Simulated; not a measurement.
`C=C1C=C1O` + H₂ → `C=C1C=C1` + H₂O at 600 K and 1 bar (hydrogenolysis of a C–O bond).

Gas-phase electronic energies from the program, PBE0-D4/def2-TZVP geometries. CCSD(T)/CBS is the MP2 limit (def2-TZVPP, def2-QZVPP) plus CCSD(T) − MP2 in def2-TZVPP, frozen cores. This one scheme is used for every species. One conformer a species, not always the lowest.

```tsv
species	CCSD(T)/CBS energy (Eh)	H − E (kJ/mol)	S (J/(mol·K))
`C=C1C=C1O`	-229.65919	223.3	367.4
H₂	-1.17544	43.9	150.8
`C=C1C=C1`	-154.48542	200.4	324.6
H₂O	-76.37941	76.8	212.8
```

H − E and S are ideal-gas, rigid-rotor, harmonic terms from PBE0-D4/def2-TZVP, for one conformer and one mirror image of each species. For small species the MP2-based limit differs from directly extrapolated CCSD(T) by up to some mEh (0.8 for H₂); such offsets cancel only in part. 1 Eh = 2625.50 kJ/mol, R = 8.31446 J/(mol·K).

By hand: ΔE, ΔH, ΔS and ΔG.

ΔE = (-154.48542) + (-76.37941) − (-229.65919) − (-1.17544) = -0.03020 Eh = -79.3 kJ/mol. Δ(H − E) = 200.4 + 76.8 − 223.3 − 43.9 = 10.0, so ΔH = -69.3 kJ/mol. ΔS = 324.6 + 212.8 − 367.4 − 150.8 = 19.2 J/(mol·K). ΔG = -69.3 − 600 × (19.2)/1000 = -80.8 kJ/mol.

By hand: the equilibrium constant, and the temperature at which ΔG would vanish if ΔH and ΔS stayed fixed.

log₁₀ K = −ΔG/(RT ln 10) = 7.0. ΔH and −TΔS have one sign here, so there is no such temperature.

ΔH outweighs TΔS. A doubt of 5 kJ/mol in ΔE shifts log₁₀ K by 0.4 here. Other conformers and mirror images would add mixing entropy, several J/(mol·K) or more a flexible species. These are equilibria of isolated gas molecules and say nothing of rates. Largest T1 diagnostic: 0.013 (customary marks: 0.02 for closed shells, 0.045 for open ones).

Wall times of runs on species here (2 to 9 atoms): CCSD(T)/def2-QZVPP single point (2 runs), 0.15 to 1.4 s each; PBE0-D4/def2-TZVPP single point (4 runs), 0.05 to 2.4 s each; PBE0-D4/def2-TZVP relaxation (4 runs), 0.15 to 21 s each; MP2/def2-QZVPP single point (2 runs), 13 to 19 s each; CCSD(T)/def2-TZVPP single point (4 runs), 0.1 to 92 s each; PBE0-D4/def2-TZVP vibrational analysis (4 runs), 0.15 s to 1.9 min each. They ran on 2 threads of Arm Neoverse V1 or Arm Neoverse V2 (where recorded). Some hosts were shared, and the program was a development build.
